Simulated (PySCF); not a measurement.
One ligand changed at a time: Mo(CO)5L. Gas-phase values, no solvent. One relaxed conformer stands for each flexible species; it need not be the lowest. Multiplicities are imposed; where one is given, others were not computed. Strings in code marks are SMILES.

All values below come from PySCF 2.14.0 with PBE-D3(BJ)/def2-TZVP // BP86-D3(BJ)/def2-SVP. All candidates: neutral, multiplicity 1. 

```yaml
LUMO: -2.93 eV
dipole_moment: 6.32 D
HOMO: -5.54 eV
```

Say which member has these values.
(A) `CSC`
(B) `C=C`
(C) `O`
(D) [Mo(CO)5(NH3)]

D, [Mo(CO)5(NH3)]. The others give `CSC`: -0.10 eV, 1.51 D, -5.05 eV; `O`: -0.13 eV, 2.07 D, -6.96 eV; `C=C`: -1.04 eV, 0.00 D, -6.70 eV
